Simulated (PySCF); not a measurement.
# C5H7F: the cost of one run

The runs use PySCF 2.14.0, with density-fitted response routines of our own; the level of theory stands in each step. All values are computed, except where a source is named. Atoms count from 0, in the outputs and in this text.

## 1. Starting geometry

13 atoms, charge 0, multiplicity 1; geometry from: GFN2-xTB. The atoms were then displaced at random by about 0.01 Å, so the start is not that level's minimum.

Bonds of the start (Å): F0–C1 1.37, C1–C2 1.33, C2–C3 1.42, C3–C4 1.53, C4–C5 1.49, C5–C3 1.54, C1–H6 1.07, C2–H7 1.10, C3–H8 1.08, C4–H9 1.08, C4–H10 1.07, C5–H11 1.08, C5–H12 1.07.

## 2. Geometry optimisation at PBE0-D3(BJ)/def2-SVP

Job settings and geometry (Å):

```
{"job": {"xc": "PBE0", "basis": "def2-SVP", "d3": "d3bj", "grid": 1, "shake": 0.01, "kind": "geom"}, "charge": 0, "multiplicity": 1}
F      2.986990     0.823560     0.738130
C      1.647350     0.662560     0.494460
C      1.185080    -0.441650    -0.080330
C     -0.174580    -0.724440    -0.369770
C     -1.155790     0.365750    -0.794500
C     -1.307350    -0.252530     0.556080
H      1.080600     1.513040     0.825110
H      1.936610    -1.195880    -0.349960
H     -0.361380    -1.685120    -0.815280
H     -0.762500     1.372760    -0.831940
H     -1.893720     0.143710    -1.535580
H     -2.133060    -0.918800     0.733780
H     -1.042430     0.320150     1.419480
```

Run with:

```bash
> OMP_NUM_THREADS=1 python probes_run.py task.json out
```

This one command runs all jobs of the session in turn.

**Question.** How long does this first job take on 1 thread of Arm Neoverse V1, shared host, and how much memory does it need?

About 48 s, with a peak of 0.49 GiB.
